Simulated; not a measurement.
# C4H7Cl: the cost of one run

The runs use an electronic-structure code, Gaussian basis; the settings change from run to run.

**1. The relaxed structure**

An earlier PBE0-D4 in a triple-zeta def2 set relaxation fixed the geometry.

SMILES `C=CC(C)Cl`, 12 atoms, charge 0, spin multiplicity 1.

Atoms are counted from 1 here; the program's logs count them from 0.

Bond lengths: C1–C2 1.324 Å, C1–H6 1.083 Å, C1–H7 1.086 Å, C2–C3 1.487 Å, C2–H8 1.087 Å, C3–C4 1.513 Å, C3–Cl5 1.809 Å, C3–H9 1.091 Å, C4–H10 1.093 Å, C4–H11 1.092 Å, C4–H12 1.091 Å. Angles: C2–C1–H6 121.5°, C2–C1–H7 121.4°, H6–C1–H7 117.1°, C1–C2–C3 123.7°, C1–C2–H8 120.6°, C3–C2–H8 115.7°, C2–C3–C4 113.1°, C2–C3–Cl5 108.6°, C2–C3–H9 110.1°, C4–C3–Cl5 109.0°, C4–C3–H9 110.8°, Cl5–C3–H9 104.9°, C3–C4–H10 109.4°, C3–C4–H11 110.7°, C3–C4–H12 110.8°, H10–C4–H11 108.5°, H10–C4–H12 108.9°, H11–C4–H12 108.5°.

Coordinates:

```xyz
12
charge 0, multiplicity 1
C     0.48574   -0.64364    1.83889
C     0.12159   -0.77807    0.57275
C    -0.56476    0.28668   -0.20622
C     0.19887    0.70218   -1.44418
Cl   -2.19711   -0.31943   -0.69815
H     1.00710   -1.43405    2.36537
H     0.27269    0.26354    2.39564
H     0.33283   -1.69667    0.03036
H    -0.76617    1.14731    0.43274
H     1.16824    1.11414   -1.15169
H     0.36983   -0.15576   -2.09722
H    -0.35185    1.45876   -2.00417
```

**2. HF/aug-cc-pVTZ**

File in.yaml:

```yaml
crystal:
  periodic: [false, false, false]
  atoms:
    - {symbol: C, position_ang: [0.485737, -0.643637, 1.838888]}
    - {symbol: C, position_ang: [0.121586, -0.778067, 0.572750]}
    - {symbol: C, position_ang: [-0.564765, 0.286679, -0.206224]}
    - {symbol: C, position_ang: [0.198873, 0.702182, -1.444182]}
    - {symbol: Cl, position_ang: [-2.197105, -0.319430, -0.698151]}
    - {symbol: H, position_ang: [1.007101, -1.434047, 2.365371]}
    - {symbol: H, position_ang: [0.272694, 0.263539, 2.395643]}
    - {symbol: H, position_ang: [0.332828, -1.696672, 0.030356]}
    - {symbol: H, position_ang: [-0.766168, 1.147306, 0.432736]}
    - {symbol: H, position_ang: [1.168240, 1.114143, -1.151693]}
    - {symbol: H, position_ang: [0.369833, -0.155757, -2.097223]}
    - {symbol: H, position_ang: [-0.351854, 1.458761, -2.004171]}
basis:
  gaussian: {orbitals: aug-cc-pVTZ}
hamiltonian: {xc: {name: HF}}
output: {forces: true}
```

On the command line:

```
$ dft run in.yaml --threads 4 --pin off --events-out ev --progress --plain --max-ram 10444MiB
```

**Question.** How long does this run take on 4 threads of Arm Neoverse V2, shared host, and how much memory does it need?

About 7.5 s, with a peak of 1.9 GiB.
